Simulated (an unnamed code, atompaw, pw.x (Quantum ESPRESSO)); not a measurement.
## pw.x on fcc Pa: one setting changed

Potential: PAW, atompaw 4.2.0.5, PBEsol; core [Xe] 4f14 5d10, reference 5f2 6s2 6p6 6d1.5 7s1.5 7p0; waves: 6s (bound): rc 2.45 bohr; 7s (bound): rc 2.65 bohr; 6p (bound): rc 2.30 bohr; 7p (bound, empty): rc 3.00 bohr; 6d (bound): rc 3.00 bohr; 6d channel at 0.55 Ry: rc 3.00 bohr; 5f (bound): rc 3.00 bohr; 5f channel at 0.65 Ry: rc 3.00 bohr; local part: ultrasoft scheme with l = 4 at -0.5 Ry, radius 2.15 bohr; core correction: smooth core density matched at 2.90 bohr; augmentation: besselshape compensation charge, radius 2.50 bohr; PAW radius 3.00 bohr; waves and projectors: custom polynom vanderbiltortho.

The reference run (k-mesh 12³, cutoffs 40/400 Ry, Fermi–Dirac 0.01 Ry, mixing_beta 0.4, conv_thr 1e-9, no spin) gives -4.34 GPa at 25.207 Å³/atom, where all-electron LAPW gives -4.48 GPa. This run, with its own iteration cap, changes smearing to box, a wrong or extreme entry chosen on purpose.

```
&control
  calculation='scf', prefix='x', pseudo_dir='./', outdir='./tmp', tstress=.true., disk_io='none'
/
&system
  ibrav=0, nat=1, ntyp=1, ecutwfc=40, ecutrho=400, nbnd=14,
  occupations='smearing', smearing='box', degauss=0.01
/
&electrons
  conv_thr=1e-09, mixing_beta=0.4, electron_maxstep=70
/
ATOMIC_SPECIES
Pa 1.0 Pa.UPF
CELL_PARAMETERS angstrom
  0.00000000 2.32718221 2.32718221
  2.32718221 0.00000000 2.32718221
  2.32718221 2.32718221 0.00000000
ATOMIC_POSITIONS crystal
Pa 0.0000 0.0000 0.0000
K_POINTS automatic
12 12 12 0 0 0
```

```bash
pw.x < Pa.scf.in > Pa.scf.out
```

How does the run end?

It stops with "set_occupations: smearing box unknown".

```
Error in routine  set_occupations (1):
      smearing box unknown
```

The run took about 0.5 s on one core of a shared host (Intel(R) Xeon(R) Platinum 8259CL CPU @ 2.50GHz, 96 threads, 755 GiB, load 67).

The version of Quantum ESPRESSO was 7.5.
